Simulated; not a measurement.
Nudged elastic band run: B2H4

The input (input.yaml):

```yaml
crystal:
  periodic: [false, false, false]
  atoms:
    - { symbol: B, position_ang: [-0.229635, -0.792523, -0.089671] }
    - { symbol: B, position_ang: [0.242624, 0.771671, 0.071996] }
    - { symbol: H, position_ang: [-1.224985, -1.222912, 0.454301] }
    - { symbol: H, position_ang: [0.396457, -1.588696, -0.757378] }
    - { symbol: H, position_ang: [-0.130105, 1.641855, -0.686567] }
    - { symbol: H, position_ang: [0.987846, 1.126605, 0.961219] }
basis:
  gaussian: { orbitals: def2-SVP }
hamiltonian:
  xc: pbe0
neb:
  order_check: false
  images: 7
  f_tol: 0.05
  max_iterations: 60
  initial_path: idpp
  final_atoms:
    - { symbol: B, position_ang: [-0.22965333, -0.79294622, -0.08849945] }
    - { symbol: B, position_ang: [0.24404162, 0.7714618, 0.07282856] }
    - { symbol: H, position_ang: [-1.04408834, -1.13612188, -0.91931897] }
    - { symbol: H, position_ang: [0.21323425, -1.67526309, 0.6162756] }
    - { symbol: H, position_ang: [-0.32897861, 1.54369917, 0.81218591] }
    - { symbol: H, position_ang: [1.18764641, 1.22517022, -0.53957165] }
```

Launched with:

```bash
$ dft run input.yaml --threads 1 --pin off --max-ram 2048MiB --backend cpu --events-out ev --progress --plain --runs-dir out
```

Output, in part (warnings, iteration lines, the closing report on the highest movable image, with atoms numbered from 0):

```
NEB end point (image 0): max|allowed force component| = 1.477e-2 eV/Å (the criterion of neb.relax_end_points is 1.000e-2)
NEB end point (image 8): max|allowed force component| = 1.200e-2 eV/Å (the criterion of neb.relax_end_points is 1.000e-2)
NEB iter   1: max|band force component| = 2.602e0 eV/Å  barrier→ = 0.8078 eV  barrier← = 0.8078 eV  Δτ_max = 0.0358 Å  (170 SCF iters)
NEB iter   2: max|band force component| = 7.226e-1 eV/Å  barrier→ = 0.6764 eV  barrier← = 0.6764 eV  Δτ_max = 0.0153 Å  (143 SCF iters)
NEB iter   3: max|band force component| = 7.663e-2 eV/Å  barrier→ = 0.6648 eV  barrier← = 0.6648 eV  CI = image 4  Δτ_max = 0.0097 Å  (144 SCF iters)
NEB iter   4: max|band force component| = 9.287e-2 eV/Å  barrier→ = 0.6650 eV  barrier← = 0.6651 eV  CI = image 4  Δτ_max = 0.0048 Å  (133 SCF iters)
NEB iter   5: max|band force component| = 2.470e-2 eV/Å  barrier→ = 0.6646 eV  barrier← = 0.6646 eV  CI = image 4  Δτ_max = 0.0000 Å  (267 SCF iters)
Total energy: -1411.75737757 eV, -51.8811267021 hartree
Atom 0 at    -0.245948    -0.844854    -0.094397 Å, force    -0.001836     0.001532     0.018795 eV/Å
Atom 1 at     0.259791     0.823474     0.080172 Å, force     0.002977    -0.001223    -0.024700 eV/Å
Atom 2 at    -1.399276    -1.145481    -0.309910 Å, force     0.001037    -0.001526    -0.004757 eV/Å
Atom 3 at     0.537204    -1.764275    -0.003321 Å, force    -0.000457    -0.001858    -0.005014 eV/Å
Atom 4 at    -0.523014     1.743026    -0.012596 Å, force    -0.000042     0.001616     0.007995 eV/Å
Atom 5 at     1.413445     1.124111     0.293952 Å, force    -0.001679     0.001460     0.007681 eV/Å
Dipole moment:    -0.000083    -0.000022     0.000461 e Å
```

The forces met the threshold. A vibrational analysis at the climbing image gives one clearly imaginary mode, 603i cm⁻¹: a first-order saddle point.

Final band (atoms are numbered from 1 in the order of the input):

```tsv
image	path coordinate (Å)	energy (eV)	dihedral H3–B1–B2–H6 (°)
0	0.00	0.00	90
1	0.40	0.09	113
2	0.81	0.32	135
3	1.21	0.56	158
4	1.61	0.66	-180
5	2.02	0.56	-157
6	2.42	0.32	-135
7	2.82	0.09	-112
8	3.23	0.00	-90
```

Time of the run: 25 s on 1 CPU thread of a shared host.
